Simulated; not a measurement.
fcc Pd: collinear magnetic orders (fm, afm, nm) were started and relaxed (plane waves, PAW, no spin–orbit coupling) with r²SCAN; HSE06 on the r²SCAN cell.

Task: Which order lies lowest at each level, and by how much?

Result: Energies above the lowest order that was run (meV/atom):

```json
[
 {"level": "r²SCAN", "fm": "0.0", "nm": "9.0", "lowest": "fm"},
 {"level": "HSE06 on the r²SCAN cell", "fm": "0.0", "nm": "55.4", "lowest": "fm"}
]
```

Only fm and nm are compared here; orders other than the three started were not searched, and differences under about 1 meV/atom are too close to call.

Note: real bulk Pd is a paramagnet without ordered moments, so the ferromagnetic order found at both levels is a failure of the methods, not a property of Pd. Exact exchange on metals is also sensitive to the k mesh, so the size of the HSE06 difference is uncertain without a denser mesh to compare.

The program is a quantum-chemistry and plane-wave code.
